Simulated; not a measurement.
Saddle point of C$_{2}$H$_{6}$O$_{3}$, singlet (CH₂O₂ ([O][CH][OH]) + CH₄O ([CH3][OH]) → CH₂O₂ ([O][CH][OH]) + CH₄O ([CH3][OH]); bonds formed: H1–O7, O5–H6; bonds broken: H1–O2, H6–O7), PBE0-D4/def2-TZVP structure:

```csv
atom,x (Å),y (Å),z (Å)
H1,-0.6177,-0.6515,-0.2243
O2,0.0865,-1.7634,-0.3281
C3,1.1677,-1.3463,-0.8190
H4,1.9543,-2.0866,-1.0195
O5,1.4150,-0.1439,-1.0963
H6,0.2916,0.4569,-0.7498
O7,-0.7620,0.4620,-0.3439
C8,-0.8590,1.1341,0.9056
H9,-0.7679,2.2071,0.7367
H10,-1.8346,0.9239,1.3441
H11,-0.0741,0.8077,1.5945
```

Energies are electronic, without zero-point energy. Barriers and step energies count from the start structure reached by relaxing down the imaginary mode; all methods use the PBE0-D4 structures, on which another method's saddle can fall below an end. Computed with an electronic-structure code (basis: def2-TZVPP, with def2-QZVPP for the basis limit); correlated methods freeze the cores. B3LYP uses VWN-RPA correlation. Extrapolation: Hartree–Fock as exp(−7.88 √X), correlation as X^−2.97.

| method | barrier (kcal/mol) | step energy (kcal/mol) |
| --- | --- | --- |
| SPW92 | 0.94 | 0.00 |
| PBE-D4 | 7.69 | 0.00 |
| BLYP-D4 | ? | 0.00 |
| r2SCAN-D4 | 8.77 | 0.00 |
| B97M-V | 14.11 | 0.00 |
| PBE0-D4 | 10.42 | 0.00 |
| B3LYP-D4 | 12.09 | 0.00 |
| r2SCAN0-D4 | 10.96 | 0.00 |
| BHLYP-D4 | 15.56 | 0.00 |
| CAM-B3LYP-D4 | 11.84 | 0.00 |
| wB97X-V | 12.56 | 0.00 |
| wB97M-V | 13.10 | 0.00 |
| B2PLYP | 12.54 | 0.00 |
| PBE-QIDH | ? | 0.00 |
| RPA on PBE | ? | 0.00 |
| HF | 24.33 | 0.00 |
| MP2 | 11.23 | 0.00 |
| CCSD | 15.13 | 0.00 |
| CCSD(T) | 12.99 | 0.00 |

Fill in the withheld barriers. (To be estimated.)

The calculation gives: BLYP-D4 10.24; PBE-QIDH 11.78; RPA on PBE 12.35 kcal/mol. Each is the energy of the saddle less that of the start structure, by the same method.

For comparison, the barrier by CCSD(T) at an estimated basis limit (MP2 extrapolated from triple and quadruple zeta, plus CCSD(T) − MP2 in triple zeta) is 13.33 kcal/mol.

No T1 diagnostic of these runs exceeds 0.016.

Labels in which every atom is bracketed show which atoms are joined, not bond orders.

For scale, one of the runs: CCSD(T)/def2-TZVPP, 239 basis functions, launched by `dft run in.yaml --threads 4 --pin off --events-out ev --progress --plain --max-ram 9574MiB`. Time: 2.4 min of wall clock on 4 CPU threads of a Oxide Virtual Turin-like; the host was shared. Peak host memory: 5 GiB.
